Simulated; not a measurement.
All numbers were calculated with an electronic-structure code.

A structure relaxed at PBE0-D4/def2-TZVP, charge 0, multiplicity 1:

| atom | x (Å) | y (Å) | z (Å) |
| --- | --- | --- | --- |
| F1 | 1.147 | -0.416 | 1.766 |
| C2 | 0.003 | -0.030 | 1.081 |
| C3 | -0.311 | -1.043 | -0.020 |
| C4 | -0.020 | -0.276 | -1.316 |
| O5 | 0.769 | 0.834 | -0.940 |
| C6 | 0.270 | 1.247 | 0.309 |
| H7 | -0.788 | 0.076 | 1.826 |
| H8 | -1.340 | -1.398 | 0.030 |
| H9 | 0.351 | -1.900 | 0.108 |
| H10 | 0.539 | -0.854 | -2.052 |
| H11 | -0.956 | 0.068 | -1.781 |
| H12 | -0.672 | 1.808 | 0.189 |
| H13 | 1.007 | 1.884 | 0.798 |

Question: Give its formula and SMILES.

Answer: C4H7FO, `FC1CCOC1`.

Question: Point group (tolerance 0.08 Å, 0.16 Å for H)?

Answer: C1.

Question: Summarise the bond lengths by kind.

Answer: 1 × C–F 1.388 Å; 3 × C–C 1.516 to 1.534 Å; 7 × C–H 1.090 to 1.102 Å; 2 × C–O 1.407 to 1.413 Å.

Wall time of a run on this molecule (13 atoms): PBE0-D4/def2-TZVP relaxation, 46 s. It ran on 4 threads of Intel Xeon 6975P-C. The host was shared with other jobs. The program was a development build.
